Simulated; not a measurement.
Program: an electronic-structure code.

Input:

```yaml
crystal:
  periodic: [false, false, false]
  atoms:
    - { symbol: Al, position_ang: [-1.210265, 0.912901, -1.001186] }
    - { symbol: Si, position_ang: [0.647252, 0.025671, 0.345739] }
    - { symbol: S, position_ang: [0.200033, -2.052375, 0.739919] }
    - { symbol: H, position_ang: [-2.431846, -0.015128, -1.423338] }
    - { symbol: H, position_ang: [-1.182595, 2.441447, -1.449898] }
    - { symbol: H, position_ang: [0.803669, 0.783866, 1.632196] }
    - { symbol: H, position_ang: [1.959602, 0.159459, -0.371095] }
    - { symbol: H, position_ang: [1.30635, -2.312941, 1.471963] }
basis:
  gaussian: { orbitals: def2-SVP }
hamiltonian:
  xc: pbe0
neb:
  order_check: false
  images: 5
  f_tol: 0.05
  max_iterations: 8
  spring: 50.0
  final_atoms:
    - { symbol: H, position_ang: [-0.46890053, -1.15405904, 1.63393465] }
    - { symbol: H, position_ang: [2.32649022, -0.14631154, -0.79112488] }
    - { symbol: H, position_ang: [1.71903602, 0.74155614, 1.37173733] }
    - { symbol: H, position_ang: [-2.157883, 1.08002, 0.2863516] }
    - { symbol: H, position_ang: [-1.35311226, 0.08286316, -2.24378229] }
    - { symbol: S, position_ang: [-0.06236419, -1.51925384, 0.39629282] }
    - { symbol: Si, position_ang: [1.18886552, 0.39246523, 0.01670284] }
    - { symbol: Al, position_ang: [-1.09993178, 0.46561989, -0.72581208] }
  initial_path: idpp
```

Command:

```bash
$ dft run input.yaml --threads 1 --pin off --max-ram 2048MiB --backend cpu --events-out ev --progress --plain --runs-dir out
```

Does this input run?

The input was rejected before any iteration.

```
Error: 6 input errors — fix all and re-run
  1. invalid value for `neb.final_atoms`: atom 0 is H but atom 0 of crystal.atoms is Al — the final endpoint must list the same atoms in the same order
  2. invalid value for `neb.final_atoms`: atom 1 is H but atom 1 of crystal.atoms is Si — the final endpoint must list the same atoms in the same order
  3. invalid value for `neb.final_atoms`: atom 2 is H but atom 2 of crystal.atoms is S — the final endpoint must list the same atoms in the same order
  4. invalid value for `neb.final_atoms`: atom 5 is S but atom 5 of crystal.atoms is H — the final endpoint must list the same atoms in the same order
  5. invalid value for `neb.final_atoms`: atom 6 is Si but atom 6 of crystal.atoms is H — the final endpoint must list the same atoms in the same order
  6. invalid value for `neb.final_atoms`: atom 7 is Al but atom 7 of crystal.atoms is H — the final endpoint must list the same atoms in the same order
```

Cost: the PBE0/def2-SVP path search behind this (8 atoms in its input) lasted 0.04 s of wall time on one thread of Intel Xeon at 2.7 GHz. The host was shared, so the time is rough. The program was a development build.
